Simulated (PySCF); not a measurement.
Isomers of C8H8O, one GFN2-xTB conformer each. Single-point energies are computed at PBE0/pcSseg-1 (PySCF, gas phase, no added dispersion term), electronic only.

```json
{"SMILES": "Cc1cccccc1=O", "GFN2-xTB relative energy (kcal/mol)": "32.5"}
{"SMILES": "COC1c2ccccc21", "GFN2-xTB relative energy (kcal/mol)": "62.4"}
{"SMILES": "C=Cc1ccc(O)cc1", "GFN2-xTB relative energy (kcal/mol)": "17.5"}
{"SMILES": "C=Cc1ccccc1O", "GFN2-xTB relative energy (kcal/mol)": "18.3"}
{"SMILES": "Cc1cccc(=O)cc1", "GFN2-xTB relative energy (kcal/mol)": "32.6"}
{"SMILES": "CC(=O)c1ccccc1", "GFN2-xTB relative energy (kcal/mol)": "9.0"}
{"SMILES": "C#CC1=CCCCC1=O", "GFN2-xTB relative energy (kcal/mol)": "49.1"}
{"SMILES": "c1ccc2c(c1)COC2", "GFN2-xTB relative energy (kcal/mol)": "0.0"}
{"SMILES": "C=C/C(C=O)=C\\C#CC", "GFN2-xTB relative energy (kcal/mol)": "76.0"}
```

Conformers: `[CH3:1][O:2][CH:3]1[c:4]2[cH:5][cH:6][cH:7][cH:8][c:9]21` with C1–O2–C3–C4 83°; `[CH2:1]=[CH:2][c:3]1[cH:4][cH:5][c:6]([OH:7])[cH:8][cH:9]1` with C1–C2–C3–C4 179°, C5–C6–O7–H 180°; `[CH2:1]=[CH:2][c:3]1[cH:4][cH:5][cH:6][cH:7][c:8]1[OH:9]` with C1–C2–C3–C4 8°, C7–C8–O9–H 0°; `[CH3:1][C:2](=[O:3])[c:4]1[cH:5][cH:6][cH:7][cH:8][cH:9]1` with C1–C2–C4–C5 0°; `[CH:1]#[C:2][C:3]1=[CH:4][CH2:5][CH2:6][CH2:7][C:8]1=[O:9]` with C3–C4–C5–C6 -21°, C4–C5–C6–C7 51°, C5–C6–C7–C8 -60°, C6–C7–C8–O9 -145°; `[CH2:1]=[CH:2]/[C:3]([CH:4]=[O:5])=[CH:6]\[C:7]#[C:8][CH3:9]` with C1–C2–C3–C4 -14°, C2–C3–C4–O5 176°.

**Question.** What does PBE0/pcSseg-1 give for the same structures?

**Answer.** 
```json
{"SMILES": "CC(=O)c1ccccc1", "PBE0/pcSseg-1 E (Eh)": "-384.39815", "PBE0/pcSseg-1 (kcal/mol)": "0.0", "GFN2-xTB (kcal/mol)": "9.0", "point group": "Cs"}
{"SMILES": "c1ccc2c(c1)COC2", "PBE0/pcSseg-1 E (Eh)": "-384.38065", "PBE0/pcSseg-1 (kcal/mol)": "11.0", "GFN2-xTB (kcal/mol)": "0.0", "point group": "near C2v"}
{"SMILES": "C=Cc1ccc(O)cc1", "PBE0/pcSseg-1 E (Eh)": "-384.37182", "PBE0/pcSseg-1 (kcal/mol)": "16.5", "GFN2-xTB (kcal/mol)": "17.5", "point group": "Cs"}
{"SMILES": "C=Cc1ccccc1O", "PBE0/pcSseg-1 E (Eh)": "-384.37119", "PBE0/pcSseg-1 (kcal/mol)": "16.9", "GFN2-xTB (kcal/mol)": "18.3", "point group": "near Cs"}
{"SMILES": "Cc1cccccc1=O", "PBE0/pcSseg-1 E (Eh)": "-384.35861", "PBE0/pcSseg-1 (kcal/mol)": "24.8", "GFN2-xTB (kcal/mol)": "32.5", "point group": "Cs"}
{"SMILES": "Cc1cccc(=O)cc1", "PBE0/pcSseg-1 E (Eh)": "-384.35552", "PBE0/pcSseg-1 (kcal/mol)": "26.8", "GFN2-xTB (kcal/mol)": "32.6", "point group": "Cs"}
{"SMILES": "C#CC1=CCCCC1=O", "PBE0/pcSseg-1 E (Eh)": "-384.31114", "PBE0/pcSseg-1 (kcal/mol)": "54.6", "GFN2-xTB (kcal/mol)": "49.1", "point group": "C1"}
{"SMILES": "C=C/C(C=O)=C\\C#CC", "PBE0/pcSseg-1 E (Eh)": "-384.28088", "PBE0/pcSseg-1 (kcal/mol)": "73.6", "GFN2-xTB (kcal/mol)": "76.0", "point group": "C1"}
{"SMILES": "COC1c2ccccc21", "PBE0/pcSseg-1 E (Eh)": "-384.27952", "PBE0/pcSseg-1 (kcal/mol)": "74.4", "GFN2-xTB (kcal/mol)": "62.4", "point group": "C1"}
```

GFN2-xTB puts c1ccc2c(c1)COC2 lowest instead; measured from each level's own lowest isomer, the values differ by up to 12.0 kcal/mol (COC1c2ccccc21: 62.4 against 74.4). As drawn, the lowest has a C=O bond, which the highest lacks; the highest has a three-membered ring, which the lowest lacks. Neighbours under 2.5 kcal/mol apart (C=Cc1ccc(O)cc1 and C=Cc1ccccc1O; Cc1cccccc1=O and Cc1cccc(=O)cc1; C=C/C(C=O)=C\C#CC and COC1c2ccccc21) can change places with a better method, another conformer or zero-point energy.

**Question.** Which frontier levels, dipoles and rotational constants go with these structures?

**Answer.** 
```json
{"SMILES": "CC(=O)c1ccccc1", "HOMO (eV, PBE0/pcSseg-1)": "-7.37", "LUMO (eV)": "-1.66", "dipole (D)": "3.13", "A, B, C (MHz)": "3724, 1234, 932.5"}
{"SMILES": "c1ccc2c(c1)COC2", "HOMO (eV, PBE0/pcSseg-1)": "-6.76", "LUMO (eV)": "-0.43", "dipole (D)": "1.55", "A, B, C (MHz)": "3754, 1519, 1097"}
{"SMILES": "C=Cc1ccc(O)cc1", "HOMO (eV, PBE0/pcSseg-1)": "-6.14", "LUMO (eV)": "-0.84", "dipole (D)": "1.39", "A, B, C (MHz)": "5097, 1002, 837.1"}
{"SMILES": "C=Cc1ccccc1O", "HOMO (eV, PBE0/pcSseg-1)": "-6.29", "LUMO (eV)": "-1.02", "dipole (D)": "1.62", "A, B, C (MHz)": "2637, 1563, 981.9"}
{"SMILES": "Cc1cccccc1=O", "HOMO (eV, PBE0/pcSseg-1)": "-6.79", "LUMO (eV)": "-2.22", "dipole (D)": "3.97", "A, B, C (MHz)": "2676, 1638, 1023"}
{"SMILES": "Cc1cccc(=O)cc1", "HOMO (eV, PBE0/pcSseg-1)": "-6.79", "LUMO (eV)": "-2.23", "dipole (D)": "5.05", "A, B, C (MHz)": "3441, 1257, 926.0"}
{"SMILES": "C#CC1=CCCCC1=O", "HOMO (eV, PBE0/pcSseg-1)": "-7.17", "LUMO (eV)": "-1.79", "dipole (D)": "4.01", "A, B, C (MHz)": "2885, 1414, 982.8"}
{"SMILES": "C=C/C(C=O)=C\\C#CC", "HOMO (eV, PBE0/pcSseg-1)": "-6.70", "LUMO (eV)": "-2.38", "dipole (D)": "4.04", "A, B, C (MHz)": "2713, 844.4, 647.4"}
{"SMILES": "COC1c2ccccc21", "HOMO (eV, PBE0/pcSseg-1)": "-7.21", "LUMO (eV)": "-0.60", "dipole (D)": "1.26", "A, B, C (MHz)": "4301, 1122, 943.7"}
```

Timing: 9 timed runs behind this (PBE0/pcSseg-1 NMR shielding; inputs of 17 atoms) needed 20 s to 2.4 min of wall time each (median 30 s), on one thread of Intel Xeon 6975P-C or Intel Xeon at 2.5 GHz (where recorded). Some hosts were shared, so the times are rough.
